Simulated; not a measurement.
Input file for the program: R-r2SCAN/def2-TZVPPD on CH4O (SMILES CO) with ghost functions, monomers drawn apart or pushed together. Files ending in .json are basis or fitting sets from the Basis Set Exchange.

Input:
```yaml
crystal:
  periodic: [false, false, false]
  atoms:
    - {symbol: C, position_ang: [0.73665814, 0.27660955, 0.26199625]}
    - {symbol: O, position_ang: [0.50165710, -0.91355932, 0.98111675]}
    - {symbol: H, position_ang: [-0.19378940, 0.76657654, -0.05503265]}
    - {symbol: H, position_ang: [1.30308861, 0.02065086, -0.63455461]}
    - {symbol: H, position_ang: [1.32656423, 1.00478854, 0.83584063]}
    - {symbol: H, position_ang: [0.00761938, -0.68724467, 1.79612594]}
basis:
  gaussian:
    orbitals: def2-TZVPPD.json
    ghost_atoms:
      - {symbol: C, position_ang: [0.58820259, 0.03951594, 4.10239457]}
      - {symbol: N, position_ang: [-0.62423285, -0.23860835, 3.32415208]}
      - {symbol: H, position_ang: [1.09457790, 0.90508428, 3.67485965]}
      - {symbol: H, position_ang: [1.26653785, -0.80910528, 4.01708676]}
      - {symbol: H, position_ang: [0.40686830, 0.23587819, 5.16495367]}
      - {symbol: H, position_ang: [-1.26564809, 0.54484170, 3.35647273]}
      - {symbol: H, position_ang: [-1.11720526, -1.04198601, 3.69612417]}
hamiltonian:
  xc: {name: r2SCAN}
scf: {lower_state_search: off}
```

It printed:

```
WARN dft: RAYON_NUM_THREADS=1 ignored (pool sized by the plan → 1); use --threads N
Functional definition: r2SCAN
these checks for a lower state are left out or cut short: stability, starts, cluster_reference, orbital_swaps, neighbouring_geometries, increment
integrals: 0.21 GiB planned
1187 factors; their error is unknown
mean field: 1.73 GiB planned
mean field evaluation 1: about -3142.7181 eV, gradient 5.5e1 eV
mean field evaluation 2: about -3133.1973 eV, gradient 8.9e1 eV
mean field evaluation 4: about -3148.5277 eV, gradient 4.4e0 eV
mean field evaluation 8: about -3148.5684 eV, gradient 2.7e-2 eV
mean field evaluation 16: about -3148.5475 eV, gradient 7.3e-6 eV
mean field -3148.54748418 eV, -115.7069858813 hartree, gradient 2.0e-6 eV, S^2 0.000000; 0 other end points of the search recorded, 0 dependent functions left out
reference -3148.54749706 eV, -115.7069863548 hartree; 9, 9 occupied and 295, 295 virtual orbitals, 1187 factors
Total energy: -3148.54749706 eV, -115.7069863548 hartree
Checks for a lower state left out: stability, starts, cluster_reference, orbital_swaps, neighbouring_geometries, increment
```

Self-consistency was reached.

Cost: roughly 8 core-seconds.
